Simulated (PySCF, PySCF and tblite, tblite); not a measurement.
**C2H3Cl3: conformers and averaged spectra**

Which conformers does C2H3Cl3 (`ClCC(Cl)Cl`) populate, and what do their averaged NMR parameters look like?

Programs: PySCF 2.14.0 with density-fitted response routines of our own, and tblite 0.8.0. All values are computed, except where a source is named. Atoms count from 0 throughout.

## (1) The starting structure

8 atoms, charge 0, multiplicity 1; geometry from: MMFF94s geometry.

Bonds of the start (Å): C1–C2 1.54, C1–H5 1.10, C1–H6 1.09, C2–Cl3 1.80, C2–Cl4 1.78, C2–H7 1.10, Cl0–C1 1.77.

## (2) GFN2-xTB relaxation, conformer 1

What the job is given:

```
{"job": {"xc": "GFN2-xTB", "basis": "xTB", "kind": "relax"}, "charge": 0, "multiplicity": 1}
Cl    -1.817200     1.197200     0.098700
C     -0.747600    -0.185200    -0.204700
C      0.694700     0.085200     0.264400
Cl     1.468200     1.355900    -0.740900
Cl     1.654900    -1.410600     0.161200
H     -1.174100    -1.033500     0.355500
H     -0.790200    -0.423000    -1.266800
H      0.720400     0.423400     1.308000
```

On the command line:

```
$ OMP_NUM_THREADS=1 python ens_run.py task.json out
```

One launch serves the whole session.

The program printed:

```text
step      E/eV     max force
  0    -529.33456    0.626
  1    -529.34585    0.290
  2    -529.35331    0.192
  3    -529.35578    0.166
  4    -529.35895    0.142
  5    -529.36032    0.144
  6    -529.36150    0.093
  7    -529.36211    0.083
  8    -529.36245    0.047
  9    -529.36262    0.037
 10    -529.36262    0.037
 11    -529.36268    0.030
 12    -529.36277    0.019
 13    -529.36280    0.020
 14    -529.36287    0.017
 15    -529.36290    0.020
 16    -529.36293    0.016
 17    -529.36295    0.015
 18    -529.36297    0.012
 19    -529.36298    0.008
 20    -529.36298    0.007
 21    -529.36299    0.006
 22    -529.36299    0.005
 23    -529.36299    0.004
```

Relaxing gained 0.028 eV and moved the atoms by 0.03 Å on average (rms).

**GFN2-xTB relaxation, conformer 2**

What the job is given:

```
{"job": {"xc": "GFN2-xTB", "basis": "xTB", "kind": "relax"}, "charge": 0, "multiplicity": 1}
Cl    -1.527300     1.022600     1.070100
C     -0.782400    -0.191500     0.003100
C      0.739800    -0.028200    -0.166300
Cl     1.620400    -0.186800     1.356200
Cl     1.144400     1.518600    -0.948000
H     -1.005400    -1.177100     0.443800
H     -1.286900    -0.138100    -0.958200
H      1.106500    -0.810100    -0.825200
```

The program printed:

```text
step      E/eV     max force
  0    -529.26320    0.666
  1    -529.27378    0.305
  2    -529.27893    0.179
  3    -529.28306    0.232
  4    -529.28785    0.302
  5    -529.29116    0.220
  6    -529.29292    0.107
  7    -529.29391    0.097
  8    -529.29484    0.105
  9    -529.29577    0.119
 10    -529.29648    0.078
 11    -529.29691    0.063
 12    -529.29718    0.045
 13    -529.29740    0.042
 14    -529.29755    0.034
 15    -529.29755    0.034
 16    -529.29760    0.021
 17    -529.29764    0.012
 18    -529.29764    0.011
 19    -529.29766    0.011
 20    -529.29767    0.005
 21    -529.29767    0.003
```

Gain 0.034 eV; displacement 0.05 Å root mean square.

## (3) DFT optimisation, start 1: PBE0-D3(BJ)/def2-SVP

What the job is given:

```
{"job": {"kind": "geom", "xc": "PBE0", "basis": "def2-SVP", "d3": "d3bj", "grid": 1, "maxiter": 40}, "charge": 0, "multiplicity": 1}
Cl    -1.770056     1.214251     0.101965
C     -0.738084    -0.203600    -0.200515
C      0.673239     0.087863     0.264313
Cl     1.422046     1.347708    -0.739006
Cl     1.633405    -1.408434     0.157288
H     -1.154346    -1.041613     0.359710
H     -0.762464    -0.414961    -1.269727
H      0.705317     0.428199     1.301406
```

The program printed:

```text
step      E/eV     max force
  0    -39662.84570   0.5563
  1    -39662.85780   0.1527
  2    -39662.85880   0.0227
```

Run time: 8.7 s. Hardware: 1 thread of Arm Neoverse V2, shared host; peak memory 0.39 GiB.

Relaxing gained 0.013 eV and moved the atoms by 0.03 Å on average (rms).

## (4) DFT optimisation, start 2: PBE0-D3(BJ)/def2-SVP

What the job is given:

```
{"job": {"kind": "geom", "xc": "PBE0", "basis": "def2-SVP", "d3": "d3bj", "grid": 1, "maxiter": 40}, "charge": 0, "multiplicity": 1}
Cl    -1.443344     1.043253     1.065410
C     -0.775249    -0.213738    -0.003907
C      0.720303    -0.043207    -0.182532
Cl     1.560797    -0.177740     1.378771
Cl     1.090586     1.527710    -0.929264
H     -0.988939    -1.180936     0.452492
H     -1.278678    -0.126799    -0.967444
H      1.123581    -0.819131    -0.838090
```

The program printed:

```text
step      E/eV     max force
  0    -39662.78460   0.6325
  1    -39662.80185   0.1754
  2    -39662.80492   0.0221
```

It took 8.3 s on 1 thread of Arm Neoverse V2, shared host; peak memory 0.4 GiB.

Relaxing gained 0.020 eV and moved the atoms by 0.03 Å on average (rms).

## (5) Shieldings, conformer 1: PBE0/pcSseg-1

What the job is given:

```
{"job": {"xc": "PBE0", "basis": "pcSseg-1", "kind": "nmr", "pop": true}, "charge": 0, "multiplicity": 1}
Cl    -1.793929     1.213064     0.078018
C     -0.739078    -0.187589    -0.195056
C      0.680026     0.092936     0.250954
Cl     1.431055     1.372149    -0.715510
Cl     1.605531    -1.425143     0.137278
H     -1.134812    -1.032512     0.384734
H     -0.752616    -0.440481    -1.263504
H      0.712880     0.416990     1.298521
```

The program printed:

```text
coarse grid: 8904 points
cycle   1  E = -1457.9282196231  dE =  5.027e-01  |g| = 3.983e-01  |ddm| = 2.577e+00
cycle   2  E = -1457.8686128377  dE =  5.961e-02  |g| = 6.574e-01  |ddm| = 1.019e+00
cycle   3  E = -1457.9712621235  dE = -1.026e-01  |g| = 3.547e-02  |ddm| = 6.019e-01
cycle   4  E = -1457.9715311544  dE = -2.690e-04  |g| = 1.678e-02  |ddm| = 6.010e-02
cycle   5  E = -1457.9715913017  dE = -6.015e-05  |g| = 1.998e-03  |ddm| = 1.810e-02
cycle   6  E = -1457.9715919866  dE = -6.849e-07  |g| = 1.049e-03  |ddm| = 3.405e-03
final grid: 73776 points
cycle   7  E = -1457.9985971276  dE = -2.632e-05  |g| = 6.346e-03  |ddm| = 1.580e-02
cycle   8  E = -1457.9985914304  dE =  5.697e-06  |g| = 7.300e-03  |ddm| = 1.025e-02
cycle   9  E = -1457.9986040646  dE = -1.263e-05  |g| = 1.640e-03  |ddm| = 7.166e-03
cycle  10  E = -1457.9986046268  dE = -5.622e-07  |g| = 2.334e-04  |ddm| = 1.737e-03
cycle  11  E = -1457.9986046392  dE = -1.240e-08  |g| = 5.263e-05  |ddm| = 2.272e-04
cycle  12  E = -1457.9986046398  dE = -6.326e-10  |g| = 1.269e-05  |ddm| = 5.747e-05
converged SCF energy = -1457.9986046398

GIAO shielding tensors (ppm)
atom      isotropic    diamagn.    paramagn.     s11        s22        s33       span
  0 Cl     830.242    1145.122    -314.879    651.446    768.450   1070.831    419.386
  1 C      128.522     245.227    -116.704    100.541    130.615    154.412     53.871
  2 C      100.438     243.794    -143.356     59.044    115.475    126.796     67.751
  3 Cl     692.911    1145.083    -452.172    476.080    592.947   1009.706    533.627
  4 Cl     674.167    1145.262    -471.096    394.703    609.429   1018.368    623.664
  5 H       27.688      27.756      -0.067     20.723     29.488     32.855     12.132
  6 H       27.813      27.325       0.488     22.772     28.346     32.321      9.549
  7 H       25.897      27.405      -1.507     21.962     25.908     29.822      7.860
```

Wall time 6.4 s (1 thread of Arm Neoverse V2, shared host); peak memory 0.61 GiB.

In short: HOMO -8.86 eV, LUMO -0.29 eV; dipole 1.40 D.

## (6) Single-point energy, conformer 1: PBE0/def2-TZVP

Changed since step 5:

```diff
@@ -1,2 +1,2 @@
-{"job": {"xc": "PBE0", "basis": "pcSseg-1", "kind": "nmr", "pop": true}, "charge": 0, "multiplicity": 1}
+{"job": {"xc": "PBE0", "basis": "def2-TZVP", "kind": "sp"}, "charge": 0, "multiplicity": 1}
 Cl    -1.793929     1.213064     0.078018
```

The program printed:

```text
coarse grid: 8904 points
cycle   1  E = -1458.1040816591  dE =  4.851e-01  |g| = 3.837e-01  |ddm| = 2.169e+00
cycle   2  E = -1458.0502491977  dE =  5.383e-02  |g| = 6.281e-01  |ddm| = 7.459e-01
cycle   3  E = -1458.1422066324  dE = -9.196e-02  |g| = 4.619e-02  |ddm| = 4.201e-01
cycle   4  E = -1458.1426433561  dE = -4.367e-04  |g| = 2.271e-02  |ddm| = 7.216e-02
cycle   5  E = -1458.1427529368  dE = -1.096e-04  |g| = 2.797e-03  |ddm| = 2.337e-02
cycle   6  E = -1458.1427541875  dE = -1.251e-06  |g| = 1.707e-03  |ddm| = 4.823e-03
final grid: 73776 points
cycle   7  E = -1458.1405709980  dE = -3.103e-05  |g| = 6.516e-03  |ddm| = 2.961e-02
cycle   8  E = -1458.1405641970  dE =  6.801e-06  |g| = 7.955e-03  |ddm| = 1.040e-02
cycle   9  E = -1458.1405790218  dE = -1.482e-05  |g| = 1.691e-03  |ddm| = 6.094e-03
cycle  10  E = -1458.1405796139  dE = -5.921e-07  |g| = 2.693e-04  |ddm| = 1.329e-03
cycle  11  E = -1458.1405796300  dE = -1.607e-08  |g| = 6.741e-05  |ddm| = 2.483e-04
cycle  12  E = -1458.1405796309  dE = -9.877e-10  |g| = 1.817e-05  |ddm| = 5.832e-05
converged SCF energy = -1458.1405796309
```

Wall time 5.2 s (1 thread of Arm Neoverse V2, shared host); peak memory 0.73 GiB.

This run: HOMO -8.75 eV, LUMO -0.24 eV; dipole 1.29 D.

## (7) Shieldings, conformer 2: PBE0/pcSseg-1

What the job is given:

```
{"job": {"xc": "PBE0", "basis": "pcSseg-1", "kind": "nmr", "pop": false}, "charge": 0, "multiplicity": 1}
Cl    -1.496100     1.031584     1.065740
C     -0.772637    -0.191354     0.012294
C      0.720254    -0.022746    -0.167242
Cl     1.584233    -0.203135     1.371460
Cl     1.108733     1.518695    -0.954947
H     -0.968524    -1.180488     0.450167
H     -1.258155    -0.127069    -0.971984
H      1.091254    -0.816075    -0.830052
```

The program printed:

```text
coarse grid: 8904 points
cycle   1  E = -1457.9228944347  dE =  5.169e-01  |g| = 4.079e-01  |ddm| = 2.569e+00
cycle   2  E = -1457.8583383292  dE =  6.456e-02  |g| = 6.801e-01  |ddm| = 1.109e+00
cycle   3  E = -1457.9692938678  dE = -1.110e-01  |g| = 3.905e-02  |ddm| = 6.478e-01
cycle   4  E = -1457.9696218534  dE = -3.280e-04  |g| = 1.969e-02  |ddm| = 7.086e-02
cycle   5  E = -1457.9697072423  dE = -8.539e-05  |g| = 2.329e-03  |ddm| = 2.093e-02
cycle   6  E = -1457.9697083143  dE = -1.072e-06  |g| = 9.590e-04  |ddm| = 3.602e-03
final grid: 73776 points
cycle   7  E = -1457.9964923280  dE = -2.618e-05  |g| = 6.495e-03  |ddm| = 1.547e-02
cycle   8  E = -1457.9964859649  dE =  6.363e-06  |g| = 7.623e-03  |ddm| = 1.045e-02
cycle   9  E = -1457.9964997800  dE = -1.382e-05  |g| = 1.630e-03  |ddm| = 7.300e-03
cycle  10  E = -1457.9965003333  dE = -5.534e-07  |g| = 2.503e-04  |ddm| = 1.785e-03
cycle  11  E = -1457.9965003478  dE = -1.451e-08  |g| = 5.388e-05  |ddm| = 2.339e-04
cycle  12  E = -1457.9965003485  dE = -6.544e-10  |g| = 1.384e-05  |ddm| = 5.957e-05
converged SCF energy = -1457.9965003485

GIAO shielding tensors (ppm)
atom      isotropic    diamagn.    paramagn.     s11        s22        s33       span
  0 Cl     884.032    1144.887    -260.855    751.432    819.966   1080.698    329.265
  1 C      125.319     245.386    -120.067    105.400    128.082    142.476     37.076
  2 C      100.032     243.828    -143.796     64.648    114.615    120.831     56.183
  3 Cl     687.335    1145.020    -457.684    378.928    652.828   1030.251    651.323
  4 Cl     687.001    1145.017    -458.017    378.135    652.504   1030.364    652.229
  5 H       27.640      27.638       0.002     22.063     26.797     34.061     11.999
  6 H       27.639      27.635       0.004     22.065     26.795     34.057     11.991
  7 H       25.469      27.713      -2.245     21.142     24.828     30.436      9.294
```

It took 5.5 s on 1 thread of Arm Neoverse V2, shared host; peak memory 0.59 GiB.

Key values: HOMO -8.77 eV, LUMO -0.41 eV; dipole 2.88 D.

## (8) Single-point energy, conformer 2: PBE0/def2-TZVP

Changed since step 7:

```diff
@@ -1,2 +1,2 @@
-{"job": {"xc": "PBE0", "basis": "pcSseg-1", "kind": "nmr", "pop": false}, "charge": 0, "multiplicity": 1}
+{"job": {"xc": "PBE0", "basis": "def2-TZVP", "kind": "sp"}, "charge": 0, "multiplicity": 1}
 Cl    -1.496100     1.031584     1.065740
```

The program printed:

```text
coarse grid: 8904 points
cycle   1  E = -1458.0978779006  dE =  5.000e-01  |g| = 3.951e-01  |ddm| = 2.167e+00
cycle   2  E = -1458.0387112284  dE =  5.917e-02  |g| = 6.535e-01  |ddm| = 8.771e-01
cycle   3  E = -1458.1396913881  dE = -1.010e-01  |g| = 4.990e-02  |ddm| = 4.642e-01
cycle   4  E = -1458.1401677267  dE = -4.763e-04  |g| = 2.783e-02  |ddm| = 9.226e-02
cycle   5  E = -1458.1403395375  dE = -1.718e-04  |g| = 3.486e-03  |ddm| = 3.146e-02
cycle   6  E = -1458.1403420357  dE = -2.498e-06  |g| = 1.554e-03  |ddm| = 5.818e-03
final grid: 73776 points
cycle   7  E = -1458.1380639887  dE = -3.236e-05  |g| = 6.307e-03  |ddm| = 2.881e-02
cycle   8  E = -1458.1380575605  dE =  6.428e-06  |g| = 7.720e-03  |ddm| = 1.016e-02
cycle   9  E = -1458.1380714062  dE = -1.385e-05  |g| = 1.664e-03  |ddm| = 5.839e-03
cycle  10  E = -1458.1380719857  dE = -5.795e-07  |g| = 2.596e-04  |ddm| = 1.324e-03
cycle  11  E = -1458.1380720010  dE = -1.531e-08  |g| = 6.520e-05  |ddm| = 2.671e-04
cycle  12  E = -1458.1380720019  dE = -9.136e-10  |g| = 1.998e-05  |ddm| = 5.803e-05
converged SCF energy = -1458.1380720019
```

Wall time 5.1 s (1 thread of Arm Neoverse V2, shared host); peak memory 0.73 GiB.

Key values: HOMO -8.69 eV, LUMO -0.35 eV; dipole 2.67 D.

## (9) Averages: properties at PBE0/pcSseg-1

What the job is given:

```
{"job": {"study": "conf", "smiles": "ClCC(Cl)Cl", "search": {"seed": 2033, "n_embed": 90, "ff_keep": 14, "window": 4.0, "nmax": 5, "temps": [250, 273.15, 298.15, 323.15, 373.15], "t_ref": 298.15, "order": 0.002, "geom": true}, "level": {"nmr": {"xc": "PBE0", "basis": "pcSseg-1"}, "sp": {"xc": "PBE0", "basis": "def2-TZVP"}}, "kind": "conf"}, "charge": 0, "multiplicity": 1}
Cl    -1.793929     1.213064     0.078018
C     -0.739078    -0.187589    -0.195056
C      0.680026     0.092936     0.250954
Cl     1.431055     1.372149    -0.715510
Cl     1.605531    -1.425143     0.137278
H     -1.134812    -1.032512     0.384734
H     -0.752616    -0.440481    -1.263504
H      0.712880     0.416990     1.298521
```

The program printed:

```text
conformer  sym    E(xTB)   E(DFT)   G(298.15 K)  weight  dipole/D
    1     C1      0.000    0.000    0.000   0.9612    1.291
    2     Cs      1.634    1.449    1.901   0.0388    2.668

mean shielding (ppm) by class
class atoms           250 K   273.15 K   298.15 K   323.15 K   373.15 K
  0 Cl 0            831.609    831.952    832.331    832.713    833.458
  1 C  1            128.441    128.421    128.398    128.375    128.331
  2 C  2            100.428    100.425    100.422    100.419    100.414
  3 Cl 3,4          683.631    683.654     683.68    683.706    683.756
  4 H  5,6           27.748     27.747     27.746     27.746     27.744
  5 H  7             25.886     25.884     25.881     25.878     25.872
```

The search (ETKDG and KDG, MMFF94s, GFN2-xTB) embedded 90 structures, kept 2 distinct ones after the force field and 2 after xTB; 2 were carried on (window 4.0 kcal/mol at the search's own energies). Energies: PBE0/def2-TZVP with D3(BJ).

The conformers at 298 K:

```tsv
no.	group	mirror pair	ΔE xTB	ΔE DFT	ΔG	weight (%)	μ (D)	Cl0–C1–C2–Cl3 (°)	A, B, C (GHz)
1	C1	yes	0.00	0.00	0.00	96.1	1.29	-65	3.56, 1.48, 1.08
2	Cs	no	1.63	1.45	1.90	3.9	2.67	63	2.71, 1.94, 1.34
```

Energies in kcal/mol. ΔG holds xTB vibrations and rotation, symmetry numbers and mirror pairs.

Weights (%) by temperature:

```tsv
no.	250 K	273 K	298 K	323 K	373 K
1	97.5	96.8	96.1	95.4	94.0
2	2.5	3.2	3.9	4.6	6.0
```

Other ways of weighting, at the same temperature:

```tsv
scheme	1	2	mean μ (D)
DFT free energy	96	4	1.34
DFT energy, symmetry counted	96	4	1.35
DFT energy alone	92	8	1.40
xTB energy, symmetry counted	97	3	1.33
xTB free energy	97	3	1.33
lowest conformer only	100	0	1.29
equal weights	50	50	1.98
conformers found from three starts alone	100	0	1.29
```

Shifts against references run at the same level ($^{13}$C TMS 184.4, $^{35}$Cl HCl 943, $^{1}$H TMS 31.27 ppm of shielding), by class of atoms, at 298 K:

```tsv
atoms	environment	no. 1	no. 2	average
C2	sp3 CH bonded to 2 Cl	84.0	84.4	84.0
C1	sp3 CH2 bonded to Cl	55.9	59.1	56.0
H7	hydrogen on an sp3 CH bonded to 2 Cl	5.37	5.80	5.39
H5, H6	hydrogen on an sp3 CH2 bonded to Cl	3.52	3.63	3.52
Cl3, Cl4	chlorine bonded to C	260	256	260
Cl0	chlorine bonded to C	113	59	111
```

Effective distances for nuclear Overhauser effects, ⟨r⁻⁶⟩^(−1/6) over all pairs of two classes (Å): H5···H7 2.69.

## (10) Shieldings, conformer 1: PBE0/pcSseg-1

What the job is given:

```
{"job": {"xc": "PBE0", "basis": "pcSseg-1", "kind": "nmr", "pop": false}, "charge": 0, "multiplicity": 1}
Cl    -1.793929     1.213064     0.078018
C     -0.739078    -0.187589    -0.195056
C      0.680026     0.092936     0.250954
Cl     1.431055     1.372149    -0.715510
Cl     1.605531    -1.425143     0.137278
H     -1.134812    -1.032512     0.384734
H     -0.752616    -0.440481    -1.263504
H      0.712880     0.416990     1.298521
```

The program printed:

```text
coarse grid: 8904 points
cycle   1  E = -1457.9282196231  dE =  5.027e-01  |g| = 3.983e-01  |ddm| = 2.577e+00
cycle   2  E = -1457.8686128377  dE =  5.961e-02  |g| = 6.574e-01  |ddm| = 1.019e+00
cycle   3  E = -1457.9712621235  dE = -1.026e-01  |g| = 3.547e-02  |ddm| = 6.019e-01
cycle   4  E = -1457.9715311544  dE = -2.690e-04  |g| = 1.678e-02  |ddm| = 6.010e-02
cycle   5  E = -1457.9715913017  dE = -6.015e-05  |g| = 1.998e-03  |ddm| = 1.810e-02
cycle   6  E = -1457.9715919866  dE = -6.849e-07  |g| = 1.049e-03  |ddm| = 3.405e-03
final grid: 73776 points
cycle   7  E = -1457.9985971276  dE = -2.632e-05  |g| = 6.346e-03  |ddm| = 1.580e-02
cycle   8  E = -1457.9985914304  dE =  5.697e-06  |g| = 7.300e-03  |ddm| = 1.025e-02
cycle   9  E = -1457.9986040646  dE = -1.263e-05  |g| = 1.640e-03  |ddm| = 7.166e-03
cycle  10  E = -1457.9986046268  dE = -5.622e-07  |g| = 2.334e-04  |ddm| = 1.737e-03
cycle  11  E = -1457.9986046392  dE = -1.240e-08  |g| = 5.263e-05  |ddm| = 2.272e-04
cycle  12  E = -1457.9986046398  dE = -6.326e-10  |g| = 1.269e-05  |ddm| = 5.747e-05
converged SCF energy = -1457.9986046398

GIAO shielding tensors (ppm)
atom      isotropic    diamagn.    paramagn.     s11        s22        s33       span
  0 Cl     830.242    1145.122    -314.879    651.446    768.450   1070.831    419.386
  1 C      128.522     245.227    -116.704    100.541    130.615    154.412     53.871
  2 C      100.438     243.794    -143.356     59.044    115.475    126.796     67.751
  3 Cl     692.911    1145.083    -452.172    476.080    592.947   1009.706    533.627
  4 Cl     674.167    1145.262    -471.096    394.703    609.429   1018.368    623.664
  5 H       27.688      27.756      -0.067     20.723     29.488     32.855     12.132
  6 H       27.813      27.325       0.488     22.772     28.346     32.321      9.549
  7 H       25.897      27.405      -1.507     21.962     25.908     29.822      7.860
```

It took 5.4 s on 1 thread of Arm Neoverse V2, shared host; peak memory 0.59 GiB.

In short: HOMO -8.86 eV, LUMO -0.29 eV; dipole 1.40 D.

## (11) Single-point energy, conformer 1: PBE0/6-31G*

Changed since step 10:

```diff
@@ -1,2 +1,2 @@
-{"job": {"xc": "PBE0", "basis": "pcSseg-1", "kind": "nmr", "pop": false}, "charge": 0, "multiplicity": 1}
+{"job": {"xc": "PBE0", "basis": "6-31G*", "kind": "sp"}, "charge": 0, "multiplicity": 1}
 Cl    -1.793929     1.213064     0.078018
```

The program printed:

```text
coarse grid: 8904 points
cycle   1  E = -1458.0139425709  dE =  5.142e-01  |g| = 3.915e-01  |ddm| = 2.817e+00
cycle   2  E = -1457.9627544595  dE =  5.119e-02  |g| = 6.170e-01  |ddm| = 1.153e+00
cycle   3  E = -1458.0581365131  dE = -9.538e-02  |g| = 4.017e-02  |ddm| = 6.512e-01
cycle   4  E = -1458.0585649327  dE = -4.284e-04  |g| = 1.226e-02  |ddm| = 7.120e-02
cycle   5  E = -1458.0586059738  dE = -4.104e-05  |g| = 2.279e-03  |ddm| = 1.802e-02
cycle   6  E = -1458.0586072925  dE = -1.319e-06  |g| = 6.297e-04  |ddm| = 3.598e-03
final grid: 73776 points
cycle   7  E = -1458.0093104566  dE = -9.301e-06  |g| = 5.447e-03  |ddm| = 1.432e-02
cycle   8  E = -1458.0093038166  dE =  6.640e-06  |g| = 7.534e-03  |ddm| = 1.236e-02
cycle   9  E = -1458.0093182415  dE = -1.442e-05  |g| = 7.886e-04  |ddm| = 7.728e-03
cycle  10  E = -1458.0093184129  dE = -1.714e-07  |g| = 1.286e-04  |ddm| = 1.170e-03
cycle  11  E = -1458.0093184167  dE = -3.871e-09  |g| = 3.118e-05  |ddm| = 1.387e-04
cycle  12  E = -1458.0093184170  dE = -2.296e-10  |g| = 9.439e-06  |ddm| = 4.050e-05
converged SCF energy = -1458.0093184170
```

Run time: 1.8 s. Hardware: 1 thread of Arm Neoverse V2, shared host; peak memory 0.45 GiB.

Key values: HOMO -8.74 eV, LUMO -0.22 eV; dipole 1.42 D.

Single-point energy, conformer 2: PBE0/6-31G*:

What the job is given:

```
{"job": {"xc": "PBE0", "basis": "6-31G*", "kind": "sp"}, "charge": 0, "multiplicity": 1}
Cl    -1.496100     1.031584     1.065740
C     -0.772637    -0.191354     0.012294
C      0.720254    -0.022746    -0.167242
Cl     1.584233    -0.203135     1.371460
Cl     1.108733     1.518695    -0.954947
H     -0.968524    -1.180488     0.450167
H     -1.258155    -0.127069    -0.971984
H      1.091254    -0.816075    -0.830052
```

The program printed:

```text
coarse grid: 8904 points
cycle   1  E = -1458.0077280723  dE =  5.292e-01  |g| = 4.022e-01  |ddm| = 2.824e+00
cycle   2  E = -1457.9517012820  dE =  5.603e-02  |g| = 6.402e-01  |ddm| = 1.267e+00
cycle   3  E = -1458.0556023220  dE = -1.039e-01  |g| = 4.407e-02  |ddm| = 7.155e-01
cycle   4  E = -1458.0561098238  dE = -5.075e-04  |g| = 1.496e-02  |ddm| = 7.974e-02
cycle   5  E = -1458.0561690252  dE = -5.920e-05  |g| = 2.710e-03  |ddm| = 2.026e-02
cycle   6  E = -1458.0561708059  dE = -1.781e-06  |g| = 5.793e-04  |ddm| = 3.826e-03
final grid: 73776 points
cycle   7  E = -1458.0067048175  dE = -9.117e-06  |g| = 5.678e-03  |ddm| = 1.429e-02
cycle   8  E = -1458.0066973551  dE =  7.462e-06  |g| = 7.916e-03  |ddm| = 1.292e-02
cycle   9  E = -1458.0067132243  dE = -1.587e-05  |g| = 8.131e-04  |ddm| = 8.206e-03
cycle  10  E = -1458.0067134082  dE = -1.839e-07  |g| = 1.394e-04  |ddm| = 1.244e-03
cycle  11  E = -1458.0067134127  dE = -4.473e-09  |g| = 3.286e-05  |ddm| = 1.399e-04
cycle  12  E = -1458.0067134129  dE = -2.569e-10  |g| = 1.051e-05  |ddm| = 4.413e-05
converged SCF energy = -1458.0067134129
```

Wall time 1.9 s (1 thread of Arm Neoverse V2, shared host); peak memory 0.46 GiB.

In short: HOMO -8.66 eV, LUMO -0.30 eV; dipole 2.94 D.

(Part 1 of 3 ends here.)
